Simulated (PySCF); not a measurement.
Geometry:
```json
{"atom": "C1", "x (Å)": "-2.060", "y (Å)": "0.671", "z (Å)": "0.467"}
{"atom": "C2", "x (Å)": "-0.928", "y (Å)": "0.041", "z (Å)": "-0.328"}
{"atom": "C3", "x (Å)": "0.367", "y (Å)": "-0.079", "z (Å)": "0.466"}
{"atom": "C4", "x (Å)": "1.497", "y (Å)": "-0.705", "z (Å)": "-0.332"}
{"atom": "S5", "x (Å)": "3.038", "y (Å)": "-0.952", "z (Å)": "0.602"}
{"atom": "H6", "x (Å)": "-2.290", "y (Å)": "0.082", "z (Å)": "1.370"}
{"atom": "H7", "x (Å)": "-2.983", "y (Å)": "0.743", "z (Å)": "-0.127"}
{"atom": "H8", "x (Å)": "-1.798", "y (Å)": "1.689", "z (Å)": "0.798"}
{"atom": "H9", "x (Å)": "-0.742", "y (Å)": "0.633", "z (Å)": "-1.242"}
{"atom": "H10", "x (Å)": "-1.233", "y (Å)": "-0.961", "z (Å)": "-0.677"}
{"atom": "H11", "x (Å)": "0.679", "y (Å)": "0.923", "z (Å)": "0.814"}
{"atom": "H12", "x (Å)": "0.199", "y (Å)": "-0.676", "z (Å)": "1.379"}
{"atom": "H13", "x (Å)": "1.710", "y (Å)": "-0.124", "z (Å)": "-1.244"}
{"atom": "H14", "x (Å)": "1.218", "y (Å)": "-1.718", "z (Å)": "-0.666"}
{"atom": "H15", "x (Å)": "3.295", "y (Å)": "0.356", "z (Å)": "0.824"}
```

Geometry: PBE0-D3(BJ)/def2-SVP; GIAO shifts from PySCF, gas phase, non-relativistic, averaged over equivalent atoms.

At wB97X-D/pcSseg-1 (142 basis functions, 16 s wall time on 1 thread of an Arm Neoverse V2, shared host):
```
   atoms  δ (ppm)
      C3     42.0
      C4     29.8
      C2     25.7
      C1     16.3
      S5    -77.9
 H13/H14     2.06
     H15     1.45
 H11/H12     1.21
  H9/H10     1.08
H6/H7/H8     1.00
```

Chemical shifts δ = σref − σ; 13C (σref 184.54), 1H (σref 31.38) vs TMS; 33S (σref 493.71) vs CS2, all at this level.

Predict the values at mPW1PW91/pcSseg-1 on the same geometry.

## Answers


```tsv
atoms	δ at mPW1PW91/pcSseg-1	change
C3	42.6	+0.6
C4	30.9	+1.1
C2	26.3	+0.6
C1	16.5	+0.2
S5	-76.8	+1.1
H13/H14	2.13	+0.07
H15	1.41	-0.04
H11/H12	1.24	+0.03
H9/H10	1.11	+0.03
H6/H7/H8	1.00	+0.00
```

Shifts are taken against calculated references (same method and geometry level): 13C (σref 183.54), 1H (σref 31.32) against TMS; 33S (σref 492.68) vs CS2.

The largest change is at C4 (sp3 CH2 bonded to S). Cost: 142 basis functions, 24 s wall time on 1 thread of an x86-64 server CPU, shared host. The order of the carbon signals is the same at both levels.
